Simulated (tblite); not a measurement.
C4H9NO.
Structure used (GFN2-xTB), in Å, numbered top down from 1:
```
atom  x, y, z in Å
C1    -0.7285   -1.2961    0.0924
C2    -0.0677    0.0565   -0.1898
C3    -1.1183    1.1305   -0.4514
C4     0.7697    0.4315    1.0294
N5     2.0197   -0.0939    1.0232
O6     0.3667    1.1080    1.9465
H7    -1.3772   -1.2155    0.9614
H8    -1.3284   -1.6042   -0.7610
H9     0.0171   -2.0645    0.2880
H10    0.5901   -0.0388   -1.0606
H11   -1.8041    0.8121   -1.2328
H12   -0.6446    2.0606   -0.7563
H13   -1.6788    1.3192    0.4605
H14    2.6179    0.0683    1.8163
H15    2.3619   -0.6659    0.2727
```

Computed values, GFN2-xTB/tblite, gas phase, harmonic and unscaled. The method is semi-empirical: single wavenumbers can be off by several per cent or more. One conformer, not necessarily the lowest.

Harmonic wavenumbers (cm⁻¹): 39.7, 173.2, 204.5, 218.0, 271.1, 291.8, 335.0, 459.0, 548.4, 589.7, 694.4, 782.9, 949.1, 951.4, 989.2, 1019.5, 1103.5, 1144.3, 1181.5, 1240.9, 1294.4, 1335.5, 1402.8, 1415.4, 1457.4, 1484.5, 1491.8, 1498.7, 1503.8, 1767.5, 2925.5, 3024.9, 3030.8, 3036.4, 3041.2, 3045.2, 3053.0, 3469.1, 3545.0.

A = 4937, B = 2962, C = 2330 MHz; mass 87.068 u (most abundant isotopes); point group C1, symmetry number 1.

Q: Zero-point energy?

A: Half the sum of the wavenumbers: 28005 cm⁻¹ = 80.07 kcal/mol.

Q: Give the ideal-gas entropy at 298.15 K and 1 bar in the rigid-rotor, harmonic-oscillator model (classical rotation).

A: Translation 39.33, rotation 26.65, vibration 19.11: S = 85.1 cal/(mol K).

Q: And Cp and H(298.15 K) − H(0)?

A: Cp = 28.97 cal/(mol K), of which vibrations give 21.03 (their classical limit is 39 R = 77.5); H(298.15 K) − H(0) = 5.46 kcal/mol without the zero-point energy, 3.09 from vibrations.

Q: What must be added to the electronic energy to get the Gibbs energy at 298.15 K and 1 bar?

A: ZPE + [H(298.15 K) − H(0)] − T·S = 80.07 + 5.46 − 25.37 = 60.16 kcal/mol.

Q: Which modes carry the vibrational entropy at 298.15 K?

A: 39.7 cm⁻¹: 5.27; 173.2 cm⁻¹: 2.40; 204.5 cm⁻¹: 2.09; 218.0 cm⁻¹: 1.98; 271.1 cm⁻¹: 1.59; 291.8 cm⁻¹: 1.46 cal/(mol K); the other 33 give 4.31 together.

Q: How do the functions run with temperature in this model?

A: 
| T (K) | S (cal/(mol K)) | Cp (cal/(mol K)) | H − H(0) (kcal/mol) | G − H(0) (kcal/mol) | ln q(vib) |
| --- | --- | --- | --- | --- | --- |
| 100 | 62.3 | 14.8 | 1.09 | -5.15 | 1.06 |
| 200 | 75.0 | 22.2 | 2.95 | -12.04 | 2.69 |
| 300 | 85.3 | 29.1 | 5.52 | -20.06 | 4.43 |
| 500 | 103.3 | 42.3 | 12.70 | -38.96 | 7.94 |
| 800 | 126.4 | 56.0 | 27.60 | -73.54 | 13.11 |
| 1000 | 139.6 | 62.1 | 39.44 | -100.16 | 16.36 |

q(vib) and H(0) count from the zero-point level.

Q: Blend soft modes into free rotors: weight 1/[1 + (100 cm⁻¹/ν̃)⁴] for the oscillator and the rest for a rotor with moment μB/(μ + B), μ = h/(8π²ν), B = 10⁻⁴⁴ kg m². What vibrational entropy results?

A: 17.66 cal/(mol K) in place of 19.11, which changes −T·S at 298.15 K by +0.43 kcal/mol.

Hindered rotation and anharmonicity are outside this model. Other conformers, if any are populated, would add a mixing term that is left out. The structure is chiral; the term R ln 2 for an equal mix with its mirror image is left out.
